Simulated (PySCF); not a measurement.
# SMILES [H]/P=C(/C)CC, C4H9P

Geometry:
```json
{"atom": "C1", "x (Å)": "-1.248", "y (Å)": "-1.137", "z (Å)": "-0.315"}
{"atom": "C2", "x (Å)": "-0.797", "y (Å)": "0.141", "z (Å)": "0.388"}
{"atom": "C3", "x (Å)": "0.528", "y (Å)": "0.677", "z (Å)": "-0.084"}
{"atom": "C4", "x (Å)": "1.462", "y (Å)": "1.103", "z (Å)": "1.005"}
{"atom": "P5", "x (Å)": "1.011", "y (Å)": "0.907", "z (Å)": "-1.679"}
{"atom": "H6", "x (Å)": "-2.175", "y (Å)": "-1.498", "z (Å)": "0.125"}
{"atom": "H7", "x (Å)": "-0.490", "y (Å)": "-1.911", "z (Å)": "-0.213"}
{"atom": "H8", "x (Å)": "-1.420", "y (Å)": "-0.965", "z (Å)": "-1.375"}
{"atom": "H9", "x (Å)": "-1.562", "y (Å)": "0.911", "z (Å)": "0.242"}
{"atom": "H10", "x (Å)": "-0.730", "y (Å)": "-0.049", "z (Å)": "1.462"}
{"atom": "H11", "x (Å)": "1.718", "y (Å)": "0.255", "z (Å)": "1.642"}
{"atom": "H12", "x (Å)": "0.984", "y (Å)": "1.855", "z (Å)": "1.636"}
{"atom": "H13", "x (Å)": "2.380", "y (Å)": "1.521", "z (Å)": "0.597"}
{"atom": "H14", "x (Å)": "-0.161", "y (Å)": "0.451", "z (Å)": "-2.295"}
```

Computed, not measured: GIAO B3LYP/pcSseg-1 magnetisability, rotational g tensor and spin-rotation constants, non-relativistic, gas phase (PySCF 2.14.0). Geometry: GFN2-xTB, dihedral held. The dihedral C1–C2–C3–C4 is held at 225°.

(1) Give the nuclear spin-rotation constants along the inertial axes (H = +C I·J) beside the isotropic shieldings.

## Answers

(1) Rotational constants 4.7957, 3.1333, 2.0457 GHz. A star marks the isotopologue with that one atom substituted, in its own axes.
| atom | isotope | Caa (kHz) | Cbb (kHz) | Ccc (kHz) | mean (kHz) | σ (ppm) |
| --- | --- | --- | --- | --- | --- | --- |
| P5 | 31P | 11.281 | 7.895 | 2.586 | 7.254 | 132.5 |
| H6 | 1H | 0.101 | -0.354 | -0.214 | -0.156 | 30.5 |
| H7 | 1H | -0.511 | -0.373 | 0.047 | -0.279 | 30.9 |
| H8 | 1H | -0.452 | 0.045 | -0.220 | -0.209 | 30.0 |
| H9 | 1H | -0.473 | -0.339 | 0.072 | -0.247 | 28.9 |
| H10 | 1H | -0.391 | 0.026 | -0.220 | -0.195 | 29.6 |
| H11 | 1H | -0.405 | -0.229 | -0.051 | -0.228 | 29.4 |
| H12 | 1H | -0.535 | -0.147 | -0.046 | -0.243 | 29.4 |
| H13 | 1H | 0.189 | -0.317 | -0.222 | -0.117 | 28.9 |
| H14 | 1H | -0.100 | 0.011 | -0.195 | -0.095 | 25.7 |
| C1 | 13C* | 0.684 | 0.483 | 0.320 | 0.495 | 161.8 |
| C2 | 13C* | 0.791 | 0.628 | 0.381 | 0.600 | 140.9 |
| C3 | 13C* | 3.206 | 1.944 | 0.371 | 1.840 | -58.9 |
| C4 | 13C* | 0.842 | 0.513 | 0.381 | 0.578 | 145.8 |

For the geometry as given, no vibrational averaging.

The PySCF run behind this (14 atoms in its input) took 19 s of wall time on one thread of Arm Neoverse V1, with a peak memory of 0.71 GiB. The host was shared with other jobs, which can slow a run.
